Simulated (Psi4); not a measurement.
# MP3/6-311+G(d,p) run of C3O2 (carbon suboxide), part 2 of 2

Psi4 1.11. Earlier steps stand in the parts before.

### 3 The distorted shape

The input, c3o2.xyz:

```xyz
5
C3O2
O      0.423875    -2.848205     1.733119
C      0.166300    -1.090000     0.652600
C      0.008600    -0.014800    -0.008100
C     -0.146600     1.060500    -0.669200
O     -0.287900     2.037500    -1.269700
```

The input, c3o2.py:

```python
import psi4

psi4.set_memory('1600 MB')
psi4.set_num_threads(1)
psi4.set_output_file('psi4.out', False)

with open('c3o2.xyz') as f:
    atoms = ''.join(f.readlines()[2:])
mol = psi4.geometry('0 1\n' + atoms + 'symmetry c1\nno_reorient\nno_com')

psi4.set_options({
    'basis': '6-311+G**',
    'puream': True,
    'e_convergence': 1e-09,
    'd_convergence': 1e-08,
    'scf_type': 'pk',
    'num_frozen_docc': 5,
    'mp_type': 'conv',
})

E = psi4.energy('mp3')
print('E =', round(E, 9))
for k, v in sorted(psi4.core.scalar_variables().items()):
    print(f'{k:45s} {v:18.10f}')
```

Started as:

```
python c3o2.py
```

psi4.out:

```text
Psi4 1.11 release

   => Loading Basis Set <=

    Name: 6-311+G**
    Role: ORBITAL
    Keyword: BASIS

         ---------------------------------------------------------
                                   SCF
                              RHF Reference
                        1 Threads,   1525 MiB Core
         ---------------------------------------------------------

  ==> Geometry <==

    Molecular point group: c1
    Full point group: C1

    Geometry (in Angstrom), charge = 0, multiplicity = 1:

       Center              X                  Y                   Z               Mass
    ------------   -----------------  -----------------  -----------------  -----------------
         O            0.423875000000    -2.848205000000     1.733119000000    15.994914619570
         C            0.166300000000    -1.090000000000     0.652600000000    12.000000000000
         C            0.008600000000    -0.014800000000    -0.008100000000    12.000000000000
         C           -0.146600000000     1.060500000000    -0.669200000000    12.000000000000
         O           -0.287900000000     2.037500000000    -1.269700000000    15.994914619570

  Running in c1 symmetry.

  Rotational constants: A =    828.16592  B =      0.05386  C =      0.05386 [cm^-1]
  Rotational constants: A = 24827789.59451  B =   1614.64247  C =   1614.53787 [MHz]
  Nuclear repulsion =  107.909936472964489

  Charge       = 0
  Multiplicity = 1
  Electrons    = 34
  Nalpha       = 17
  Nbeta        = 17

  ==> Algorithm <==

  SCF Algorithm Type is PK.
  DIIS enabled.
  MOM disabled.
  Fractional occupation disabled.
  Guess Type is SAD.
  Energy threshold   = 1.00e-09
  Density threshold  = 1.00e-08
  Integral threshold = 1.00e-12

  ==> Primary Basis <==

  Basis Set: 6-311+G**
    Blend: 6-311+G**
    Number of shells: 50
    Number of basis functions: 110
    Number of Cartesian functions: 115
    Spherical Harmonics?: true
    Max angular momentum: 2

  ==> Integral Setup <==

  Using in-core PK algorithm.
   Calculation information:
      Number of atoms:                   5
      Number of AO shells:              50
      Number of primitives:             95
      Number of atomic orbitals:       115
      Number of basis functions:       110

      Integral cutoff                 1.00e-12
      Number of threads:                 1

  Performing in-core PK
  Using 37277130 doubles for integral storage.
  We computed 652515 shell quartets total.
  Whereas there are 813450 unique shell quartets.

  ==> DiskJK: Disk-Based J/K Matrices <==

    J tasked:                  Yes
    K tasked:                  Yes
    wK tasked:                  No
    Memory [MiB]:             1144
    Schwarz Cutoff:          1E-12

  Minimum eigenvalue in the overlap matrix is 1.0992770886E-06.
  Reciprocal condition number of the overlap matrix is 1.5909440460E-07.
    Using symmetric orthogonalization.

  ==> Pre-Iterations <==

  SCF Guess: Superposition of Atomic Densities via on-the-fly atomic UHF (no occupation information).

   -------------------------
    Irrep   Nso     Nmo
   -------------------------
     A        110     110
   -------------------------
    Total     110     110
   -------------------------

  ==> Iterations <==

                        Total Energy        Delta E     RMS |[F,P]|

   @RHF iter SAD:  -261.18086133632067   -2.61181e+02   0.00000e+00
   @RHF iter   1:  -262.69475806836175   -1.51390e+00   6.79482e-03 ADIIS/DIIS
   @RHF iter   2:  -260.93768178577818    1.75708e+00   1.78931e-02 ADIIS/DIIS
   @RHF iter   3:  -263.00256774038860   -2.06489e+00   2.29169e-03 ADIIS/DIIS
   @RHF iter   4:  -263.05217033963021   -4.96026e-02   1.28959e-03 ADIIS/DIIS
   @RHF iter   5:  -263.07282401398004   -2.06537e-02   6.10903e-04 ADIIS/DIIS
   @RHF iter   6:  -263.08353260269712   -1.07086e-02   2.12685e-04 ADIIS/DIIS
   @RHF iter   7:  -263.08422637321161   -6.93771e-04   7.19027e-05 DIIS
   @RHF iter   8:  -263.08430484390158   -7.84707e-05   2.41815e-05 DIIS
   @RHF iter   9:  -263.08430941133309   -4.56743e-06   1.12837e-05 DIIS
   @RHF iter  10:  -263.08431026700885   -8.55676e-07   1.83001e-06 DIIS
   @RHF iter  11:  -263.08431030196056   -3.49517e-08   3.46967e-07 DIIS
   @RHF iter  12:  -263.08431030353393   -1.57337e-09   7.57863e-08 DIIS
   @RHF iter  13:  -263.08431030359395   -6.00267e-11   2.49604e-08 DIIS
   @RHF iter  14:  -263.08431030360236   -8.41283e-12   4.64789e-09 DIIS
  Energy and wave function converged.

  ==> Post-Iterations <==

    Orbital Energies [Eh]
    ---------------------

    Doubly Occupied:

       1A    -20.715907     2A    -20.633683     3A    -11.485545
       4A    -11.390668     5A    -11.282510     6A     -1.559448
       7A     -1.204276     8A     -1.151249     9A     -0.979255
      10A     -0.811547    11A     -0.707132    12A     -0.707132
      13A     -0.538529    14A     -0.514054    15A     -0.514054
      16A     -0.467952    17A     -0.467952

    Virtual:

      18A      0.002494    19A      0.002494    20A      0.047001
      21A      0.064157    22A      0.087710    23A      0.087710
      24A      0.093986    25A      0.124388    26A      0.149317
      27A      0.149324    28A      0.159710    29A      0.199927
      30A      0.199927    31A      0.257490    32A      0.268097
      33A      0.298784    34A      0.298785    35A      0.332855
      36A      0.350983    37A      0.350984    38A      0.359656
      39A      0.364415    40A      0.364419    41A      0.390480
      42A      0.424584    43A      0.470704    44A      0.654574
      45A      0.682252    46A      0.682252    47A      0.717919
      48A      0.717923    49A      0.789370    50A      0.825626
      51A      0.825637    52A      0.834768    53A      0.974453
      54A      1.090378    55A      1.202754    56A      1.245332
      57A      1.250590    58A      1.250590    59A      1.276839
      60A      1.276850    61A      1.334269    62A      1.334269
      63A      1.391004    64A      1.394371    65A      1.395064
      66A      1.453287    67A      1.468760    68A      1.468760
      69A      1.483257    70A      1.823302    71A      1.823302
      72A      1.898202    73A      1.898222    74A      1.898606
      75A      2.154800    76A      2.282944    77A      2.557996
      78A      2.557998    79A      2.806524    80A      2.989782
      81A      2.989783    82A      3.118886    83A      3.118886
      84A      3.160903    85A      3.160904    86A      3.197552
      87A      3.197552    88A      3.204765    89A      3.204766
      90A      3.241790    91A      3.291792    92A      3.291793
      93A      3.386055    94A      3.511854    95A      3.865024
      96A      3.897312    97A      3.897312    98A      4.016284
      99A      4.231454   100A      5.512481   101A      5.512485
     102A      5.538733   103A      5.538734   104A      5.640093
     105A      6.211058   106A     24.408016   107A     25.180634
     108A     26.347522   109A     51.465187   110A     51.699858

    Final Occupation by Irrep:
              A
    DOCC [    17 ]
    NA   [    17 ]
    NB   [    17 ]

  @RHF Final Energy:  -263.08431030360236

   => Energetics <=

    Nuclear Repulsion Energy =            107.9099364729644890
    One-Electron Energy =                -571.7267127076684119
    Two-Electron Energy =                 200.7324659311015580
    Total Energy =                       -263.0843103036023649

Computation Completed

Properties will be evaluated at   0.000000,   0.000000,   0.000000 [a0]

Properties computed using the SCF density matrix

 Multipole Moments:

 ------------------------------------------------------------------------------------
     Multipole            Electronic (a.u.)      Nuclear  (a.u.)        Total (a.u.)
 ------------------------------------------------------------------------------------

 L = 1.  Multiply by 2.5417464519 to convert [e a0] to [Debye]
 Dipole X            :         -2.5530120            2.3765196           -0.1764924
 Dipole Y            :         13.9686703          -12.7583726            1.2102978
 Dipole Z            :         -7.4697791            6.7258225           -0.7439565
 Magnitude           :                                                    1.4315871

 ------------------------------------------------------------------------------------

	total time  =          2 seconds =       0.03 minutes
 MINTS: Wrapper to libmints.

   Calculation information:
      Number of threads:                 1
      Number of atoms:                   5
      Number of AO shells:              50
      Number of SO shells:              50
      Number of primitives:             95
      Number of atomic orbitals:       115
      Number of basis functions:       110

      Number of irreps:                  1
      Integral cutoff                 1.00e-12
      Number of functions per irrep: [ 110 ]

 OEINTS: Overlap, kinetic, potential, dipole, and quadrupole integrals
         stored in file 35.

      Computing two-electron integrals...done
      Computed 14551532 non-zero two-electron integrals.
        Stored in file 33.

  Module OCC Options:
  ----------------------------------------------------------------------------
  ACTIVE                        => (empty)
  BASIS_RELATIVISTIC            => (empty)
  BENCH                         => (empty)
  CACHELEVEL                    => (empty)
  CCL_ENERGY                    => (empty)
  CC_MAXITER                    => (empty)
  CC_TYPE                       => (empty)
  CEPA_OS_SCALE                 => (empty)
  CEPA_SOS_SCALE                => (empty)
  CEPA_SS_SCALE                 => (empty)
  CEPA_TYPE                     => (empty)
  CI_TYPE                       => (empty)
  CUBEPROP_BASIS_FUNCTIONS      => (empty)
  CUBEPROP_FILEPATH             => (empty)
  CUBEPROP_ISOCONTOUR_THRESHOLD => (empty)
  CUBEPROP_ORBITALS             => (empty)
  CUBEPROP_TASKS                => (empty)
  CUBIC_BASIS_TOLERANCE         => (empty)
  CUBIC_BLOCK_MAX_POINTS        => (empty)
  CUBIC_GRID_OVERAGE            => (empty)
  CUBIC_GRID_SPACING            => (empty)
  CUTOFF                        => (empty)
  DDX                           => (empty)
  DEBUG                         => (empty)
  DERTYPE                       => (empty)
  DF_BASIS_CC                   => (empty)
  DIE_IF_NOT_CONVERGED          => (empty)
  DIIS_MAX_VECS                 => (empty)
  DIIS_MIN_VECS                 => (empty)
  DKH_ORDER                     => (empty)
  DOCC                          => (empty)
  DO_DIIS                       => (empty)
  DO_LEVEL_SHIFT                => (empty)
  DO_SCS                        => (empty)
  DO_SOS                        => (empty)
  E3_SCALE                      => (empty)
  EA_POLES                      => (empty)
  EKT_EA                        => (empty)
  EKT_IP                        => (empty)
  EP_EA_POLES                   => (empty)
  EP_IP_POLES                   => (empty)
  EP_MAXITER                    => (empty)
  EXTERNAL_POTENTIAL_SYMMETRY   => (empty)
  E_CONVERGENCE                 => 1e-09           !
  FREEZE_CORE                   => (empty)
  FREEZE_CORE_POLICY            => (empty)
  FROZEN_DOCC                   => (empty)
  FROZEN_UOCC                   => (empty)
  INTEGRAL_PACKAGE              => (empty)
  IP_POLES                      => (empty)
  LEVEL_SHIFT                   => (empty)
  LITERAL_CFOUR                 => (empty)
  LS_THC_BASIS_TOLERANCE        => (empty)
  LS_THC_DF                     => (empty)
  LS_THC_PRUNING_SCHEME         => (empty)
  LS_THC_RADIAL_POINTS          => (empty)
  LS_THC_SPHERICAL_POINTS       => (empty)
  LS_THC_S_EPSILON              => (empty)
  LS_THC_WEIGHTS_TOLERANCE      => (empty)
  MAT_NUM_COLUMN_PRINT          => (empty)
  MAX_MOGRAD_CONVERGENCE        => (empty)
  MAX_RADIAL_MOMENT             => (empty)
  MBIS_D_CONVERGENCE            => (empty)
  MBIS_MAXITER                  => (empty)
  MBIS_PRUNING_SCHEME           => (empty)
  MBIS_RADIAL_POINTS            => (empty)
  MBIS_SPHERICAL_POINTS         => (empty)
  MOGRAD_DAMPING                => (empty)
  MOLDEN_WITH_VIRTUAL           => (empty)
  MO_MAXITER                    => (empty)
  MO_READ                       => (empty)
  MO_STEP_MAX                   => (empty)
  MO_WRITE                      => (empty)
  MP2_OS_SCALE                  => (empty)
  MP2_SOS_SCALE                 => (empty)
  MP2_SOS_SCALE2                => (empty)
  MP2_SS_SCALE                  => (empty)
  MP2_TYPE                      => (empty)
  MP_TYPE                       => CONV            !
  NAT_ORBS                      => (empty)
  NUM_FROZEN_DOCC               => 5               !
  NUM_FROZEN_UOCC               => (empty)
  NUM_GPUS                      => (empty)
  OCC_ORBS_PRINT                => (empty)
  OEPROP                        => (empty)
  OPT_METHOD                    => (empty)
  ORBITAL_OPTIMIZER_PACKAGE     => (empty)
  ORB_OPT                       => FALSE           !
  ORB_RESP_SOLVER               => (empty)
  ORTH_TYPE                     => (empty)
  OS_SCALE                      => (empty)
  PARENT_SYMMETRY               => (empty)
  PCG_BETA_TYPE                 => (empty)
  PCG_CONVERGENCE               => (empty)
  PCG_MAXITER                   => (empty)
  PCM                           => (empty)
  PE                            => (empty)
  PRINT                         => (empty)
  PRINT_NOONS                   => (empty)
  PROPERTIES                    => (empty)
  PROPERTIES_ORIGIN             => (empty)
  PUREAM                        => TRUE            !
  QC_MODULE                     => (empty)
  RAS1                          => (empty)
  RAS2                          => (empty)
  RAS3                          => (empty)
  RAS4                          => (empty)
  RELATIVISTIC                  => (empty)
  RELAXED                       => (empty)
  REMP_A                        => (empty)
  RESTRICTED_DOCC               => (empty)
  RESTRICTED_UOCC               => (empty)
  RMS_MOGRAD_CONVERGENCE        => (empty)
  R_CONVERGENCE                 => (empty)
  SCF_TYPE                      => PK              !
  SCREENING                     => (empty)
  SCS_TYPE                      => (empty)
  SOCC                          => (empty)
  SOS_TYPE                      => (empty)
  SPIN_SCALE_TYPE               => NONE            !
  SS_SCALE                      => (empty)
  SYMMETRIZE                    => (empty)
  TPDM_ABCD_TYPE                => (empty)
  WFN                           => (empty)
  WFN_TYPE                      => OMP3            !
  WRITER_FILE_LABEL             => (empty)
  ZORA_BASIS_TOLERANCE          => (empty)
  ZORA_NR_DEBUG                 => (empty)
  ZORA_PRUNING_SCHEME           => (empty)
  ZORA_RADIAL_POINTS            => (empty)
  ZORA_SPHERICAL_POINTS         => (empty)

 ==============================================================================
 ==============================================================================
 ==============================================================================

                             MP3

 ==============================================================================
 ==============================================================================
 ==============================================================================

	MO spaces per irreps...

	IRREP   FC    OCC   VIR  FV
	==============================
	   A     5    12    93    0
	==============================

	Computing MP2 energy using SCF MOs (Canonical MP2)...
	==============================================================================
	Nuclear Repulsion Energy (a.u.)    :   107.90993647296449
	SCF Energy (a.u.)                  :  -263.08431030360236
	REF Energy (a.u.)                  :  -263.08431030360236
	Alpha-Alpha Contribution (a.u.)    :    -0.09714419616511
	Alpha-Beta Contribution (a.u.)     :    -0.53877361813973
	Beta-Beta Contribution (a.u.)      :    -0.09714419616511
	Scaled_SS Correlation Energy (a.u.):    -0.06476279744341
	Scaled_OS Correlation Energy (a.u.):    -0.64652834176768
	SCS-MP2 Total Energy (a.u.)        :  -263.79560144281351
	SOS-MP2 Total Energy (a.u.)        :  -263.78471600718399
	SCSN-MP2 Total Energy (a.u.)       :  -263.42625787410361
	SCS-MP2-VDW Total Energy (a.u.)    :  -263.87108473098635
	SOS-PI-MP2 Total Energy (a.u.)     :  -263.83859336899798
	MP2 Correlation Energy (a.u.)      :    -0.73306201046996
	MP2 Total Energy (a.u.)            :  -263.81737231407232
	==============================================================================

	Computing MP3 energy using SCF MOs (Canonical MP3)...
	==============================================================================
	Nuclear Repulsion Energy (a.u.)    :   107.90993647296449
	SCF Energy (a.u.)                  :  -263.08431030360236
	REF Energy (a.u.)                  :  -263.08431030360236
	Alpha-Alpha Contribution (a.u.)    :    -0.08482562879607
	Alpha-Beta Contribution (a.u.)     :    -0.55731507662936
	Beta-Beta Contribution (a.u.)      :    -0.08482562879607
	MP2.5 Correlation Energy (a.u.)    :    -0.73001417234573
	MP2.5 Total Energy (a.u.)          :  -263.81432447594807
	SCS-MP3 Total Energy (a.u.)        :  -263.79407752375141
	3rd Order Energy (a.u.)            :     0.00609567624844
	MP3 Correlation Energy (a.u.)      :    -0.72696633422150
	MP3 Total Energy (a.u.)            :  -263.81127663782388
	==============================================================================

	total time  =          7 seconds =       0.12 minutes
```

It took 12 s on 1 thread of Intel Xeon 6975P-C (Granite Rapids), shared host; peak memory 1.3 GiB.

### 4 Outcome

The summary covers parts 1 to 2.

Level: MP3/6-311+G**, 5 core orbitals frozen.

```
                                                         quantity          value
                                        first shape: total energy  -264.10128 Eh
                 first shape: HOMO energy (Hartree–Fock orbitals)      -11.18 eV
                 first shape: LUMO energy (Hartree–Fock orbitals)        1.51 eV
               first shape: HOMO–LUMO gap (Hartree–Fock orbitals)       12.69 eV
         first shape: correlation energy (5 core orbitals frozen)     -751.1 mEh
                                    distorted shape: total energy  -263.81128 Eh
             distorted shape: HOMO energy (Hartree–Fock orbitals)      -12.73 eV
             distorted shape: LUMO energy (Hartree–Fock orbitals)        0.07 eV
           distorted shape: HOMO–LUMO gap (Hartree–Fock orbitals)       12.80 eV
     distorted shape: correlation energy (5 core orbitals frozen)     -727.0 mEh
energy change with the O1–C2 bond stretched from 1.155 to 2.080 Å       7.891 eV
```

**Reading.** With the O1–C2 bond stretched from 1.155 to 2.080 Å the energy rises by 7.89 eV (761 kJ/mol). The first shape isn't relaxed at this level, so the change isn't measured from a minimum. A restricted reference can't describe the breaking bond well at this length.
